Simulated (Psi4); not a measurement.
# C4H8O2 (1,3-dioxane): PBE0/6-31G(d) (spherical functions)

What is the energy change on altering one bond length of C4H8O2 (1,3-dioxane) at PBE0/6-31G* (spherical functions)? 

Program for the calculation: Psi4 1.11.

1 further run of the same task is left out (set aside as unsound or not needed). Runs told in other sessions of the task aren't counted.

## Step 1: Starting point

C4H8O2 has 14 atoms, charge 0, and is taken as a singlet. SMILES: `C1COCOC1`. Geometry: relaxed at PBE0-D4/def2-TZVP. This is one conformer, not always the lowest.

Bond lengths: C1–C2 1.518 Å, C2–O3 1.414 Å, O3–C4 1.394 Å, C4–O5 1.394 Å, C1–C6 1.518 Å, O5–C6 1.414 Å, C1–H7 1.093 Å, C1–H8 1.094 Å, C2–H9 1.091 Å, C2–H10 1.102 Å, C4–H11 1.107 Å, C4–H12 1.089 Å, C6–H13 1.091 Å, C6–H14 1.102 Å. Some angles: C1–C2–O3 110.4°, C2–C1–C6 108.6°, C2–O3–C4 110.8°, O3–C4–O5 113.0°, C4–O5–C6 110.8°, C1–C6–O5 110.4°, C1–C2–H9 112.1°, C1–C2–H10 110.0°, O3–C2–H9 106.8°, O3–C2–H10 109.4°.

## Step 2: The energy at PBE0/6-31G(d) (spherical functions)

run.py

```python
import psi4

psi4.set_memory(2200000000)
psi4.set_num_threads(1)
psi4.set_output_file('psi4.out', False)

molecule = psi4.geometry("""
0 1
C     -2.10562733     0.53445234    -0.71100945
C      0.01816027     2.41918959    -0.30592776
O      2.34399739     1.38972349    -1.12484058
C      2.84906449    -0.88119819     0.11156943
O      1.03791318    -2.73594548    -0.35812200
C     -1.36657434    -1.95495947     0.50695683
H     -2.39530345     0.24968951    -2.73675807
H     -3.86945990     1.24379884     0.10128932
H     -0.27257410     4.15626364    -1.37694894
H      0.15329458     2.91781273     1.71188400
H      2.97238802    -0.53758929     2.17072840
H      4.64530586    -1.58357160    -0.60801938
H     -2.68622679    -3.46806318     0.03992991
H     -1.32430117    -1.74965962     2.57928719
units bohr
symmetry c1
""")

psi4.set_options({
    'basis': '6-31G*',
    'reference': 'rks',
    'puream': True,
    'e_convergence': 1e-09,
    'd_convergence': 1e-08,
    'scf_type': 'pk',
    'dft_radial_points': 99,
    'dft_spherical_points': 590,
})

e_tot = psi4.energy("PBE0", molecule=molecule)
print('E =', round(e_tot, 9))
for k, v in sorted(psi4.core.scalar_variables().items()):
    print(f'{k:45s} {v:18.10f}')
```

Run with:

```bash
python run.py
```

psi4.out:

```text
[...]
  Running in c1 symmetry.
[...]
  Nuclear repulsion =  266.505431739162987
[...]
  Multiplicity = 1
[...]
  Nalpha       = 24
  Nbeta        = 24
[...]
    Number of basis functions: 100
[...]
   @RKS iter   1:  -307.09365963730409   -1.65885e-01   6.65196e-03 ADIIS/DIIS
[...]
   @RKS iter  10:  -307.31556936443735   -6.93490e-12   6.13487e-09 DIIS
[...]
    Orbital Energies [Eh]
    ---------------------
    Doubly Occupied:
       1A    -19.223473     2A    -19.223447     3A    -10.311763
       4A    -10.273769     5A    -10.273764     6A    -10.226446
       7A     -1.108282     8A     -1.037153     9A     -0.818818
      10A     -0.698249    11A     -0.695890    12A     -0.597451
      13A     -0.533748    14A     -0.510620    15A     -0.489402
      16A     -0.467848    17A     -0.455779    18A     -0.419085
      19A     -0.409850    20A     -0.366980    21A     -0.336235
      22A     -0.329083    23A     -0.277126    24A     -0.271504
[...]
  @RKS Final Energy:  -307.31556936443735
   => Energetics <=
    Nuclear Repulsion Energy =            266.5054317391629866
    One-Electron Energy =                -946.3789441235953745
    Two-Electron Energy =                 404.1571169650956676
    DFT Exchange-Correlation Energy =     -31.5991739451006097
    Empirical Dispersion Energy =           0.0000000000000000
    VV10 Nonlocal Energy =                  0.0000000000000000
    Total Energy =                       -307.3155693644373514
[...]
 Multipole Moments:
 ------------------------------------------------------------------------------------
     Multipole            Electronic (a.u.)      Nuclear  (a.u.)        Total (a.u.)
 ------------------------------------------------------------------------------------
 L = 1.  Multiply by 2.5417464519 to convert [e a0] to [Debye]
 Dipole X            :          2.7919148           -3.3562657           -0.5643509
 Dipole Y            :         -1.1927582            1.4583677            0.2656095
 Dipole Z            :         -1.6624343            2.1302273            0.4677930
 Magnitude           :                                                    0.7796606
[...]
```

The script printed:

```text
E = -307.315569364
CURRENT ENERGY                                   -307.3155693644
CURRENT REFERENCE ENERGY                         -307.3155693644
DD SOLVATION ENERGY                                 0.0000000000
DFT FUNCTIONAL TOTAL ENERGY                      -307.3155693644
DFT TOTAL ENERGY                                 -307.3155693644
DFT VV10 ENERGY                                     0.0000000000
DFT XC ENERGY                                     -31.5991739451
GRID ELECTRONS ALPHA                               23.9999993248
GRID ELECTRONS BETA                                23.9999993248
GRID ELECTRONS TOTAL                               47.9999986497
NUCLEAR REPULSION ENERGY                          266.5054317392
ONE-ELECTRON ENERGY                              -946.3789441236
PCM POLARIZATION ENERGY                             0.0000000000
PE ENERGY                                           0.0000000000
SCF ITERATION ENERGY                             -307.3155693644
SCF ITERATIONS                                     10.0000000000
SCF TOTAL ENERGY                                 -307.3155693644
TWO-ELECTRON ENERGY                               404.1571169651
XC GRID RADIAL POINTS                              99.0000000000
XC GRID SPHERICAL POINTS                          590.0000000000
XC GRID TOTAL POINTS                           753972.0000000000
```

Wall time 44 s (1 thread of Intel Xeon Platinum 8259CL at 2.50GHz (Skylake/Cascade Lake), shared host); peak memory 1.1 GiB.

## Step 3: The distorted shape, same level

calc.dat

```
memory 2200 mb

molecule {
  0 1
  C     -0.765093     0.683161    -0.252683
  C      0.358767     1.680521    -0.038323
  O      1.589547     1.135751    -0.471673
  C      1.856817    -0.065969     0.182607
  O      0.898397    -1.047459    -0.065943
  C     -0.374003    -0.634179     0.391837
  H     -0.918383     0.532471    -1.324663
  H     -1.698473     1.058531     0.177167
  H      0.204917     2.599741    -0.605083
  H      0.430277     1.944381     1.029457
  H      1.922077     0.115861     1.272267
  H      2.807347    -0.437649    -0.198183
  H     -1.421490    -1.835220     0.021130
  H     -0.351633    -0.525539     1.488467
  symmetry c1
}

set {
  basis                6-31G*
  puream               true
  e_convergence        1e-09
  d_convergence        1e-08
  scf_type             pk
  dft_radial_points    99
  dft_spherical_points 590
}

energy_value, wavefunction = energy('pbe0', return_wfn=True)
oeprop(wavefunction, 'MAYER_INDICES', 'MULLIKEN_CHARGES', 'WIBERG_LOWDIN_INDICES', title='PBE0')
```

Run with:

```bash
psi4 calc.dat calc.out -n 1
```

calc.out, cut to the lines that bear on the results:

```text
[...]
  Running in c1 symmetry.
[...]
  Nuclear repulsion =  264.365985003090771
[...]
  Multiplicity = 1
[...]
  Nalpha       = 24
  Nbeta        = 24
[...]
    Number of basis functions: 100
[...]
   @RKS iter   1:  -306.99349696697925   -2.46852e-01   6.85205e-03 DIIS/ADIIS
[...]
   @RKS iter  12:  -307.24087966811948   -1.23350e-11   6.35753e-09 DIIS
[...]
  @RKS Final Energy:  -307.24087966811948
   => Energetics <=
    Nuclear Repulsion Energy =            264.3659850030907705
    One-Electron Energy =                -941.8411495580897963
    Two-Electron Energy =                 401.7256080218369902
    DFT Exchange-Correlation Energy =     -31.4913231349573906
    Empirical Dispersion Energy =           0.0000000000000000
    VV10 Nonlocal Energy =                  0.0000000000000000
    Total Energy =                       -307.2408796681194758
[...]
 Multipole Moments:
 ------------------------------------------------------------------------------------
     Multipole            Electronic (a.u.)      Nuclear  (a.u.)        Total (a.u.)
 ------------------------------------------------------------------------------------
 L = 1.  Multiply by 2.5417464519 to convert [e a0] to [Debye]
 Dipole X            :          3.2994998           -3.6535796           -0.3540798
 Dipole Y            :         -0.6074811            1.1174697            0.5099886
 Dipole Z            :         -1.5421348            2.0250076            0.4828728
 Magnitude           :                                                    0.7865284
[...]
  Mulliken Charges: (a.u.)
   Center  Symbol    Alpha    Beta     Spin     Total
       1     C     3.17674  3.17674  0.00000 -0.35348
       2     C     3.05138  3.05138  0.00000 -0.10275
       3     O     4.23500  4.23500  0.00000 -0.47001
       4     C     2.92852  2.92852  0.00000  0.14296
       5     O     4.22702  4.22702  0.00000 -0.45404
       6     C     3.00494  3.00494  0.00000 -0.00987
       7     H     0.39804  0.39804  0.00000  0.20393
       8     H     0.41049  0.41049  0.00000  0.17901
       9     H     0.40401  0.40401  0.00000  0.19198
      10     H     0.42352  0.42352  0.00000  0.15296
      11     H     0.43312  0.43312  0.00000  0.13376
[...]
```

Run time: 51 s. Hardware: 1 thread of Intel Xeon Platinum 8259CL at 2.50GHz (Skylake/Cascade Lake), shared host; peak memory 1.1 GiB.

## Step 4: What came out

At PBE0/6-31G* (spherical functions):

| quantity | value |
| --- | --- |
| first shape: total energy | -307.31557 Eh |
| first shape: dipole moment | 1.98 D |
| first shape: HOMO energy | -7.39 eV |
| first shape: LUMO energy | 2.85 eV |
| first shape: HOMO–LUMO gap | 10.24 eV |
| distorted shape: total energy | -307.24088 Eh |
| distorted shape: dipole moment | 2.00 D |
| distorted shape: HOMO energy | -7.43 eV |
| distorted shape: LUMO energy | 0.19 eV |
| distorted shape: HOMO–LUMO gap | 7.61 eV |
| energy change with the C6–H13 bond stretched from 1.091 to 1.636 Å | 2.032 eV |

With the C6–H13 bond stretched from 1.091 to 1.636 Å the energy rises by 2.03 eV (47 kcal/mol). The first shape isn't relaxed at this level, so the change isn't measured from a minimum. Mulliken charges (distorted shape) run from -0.47 on O3 to +0.20 on H7.
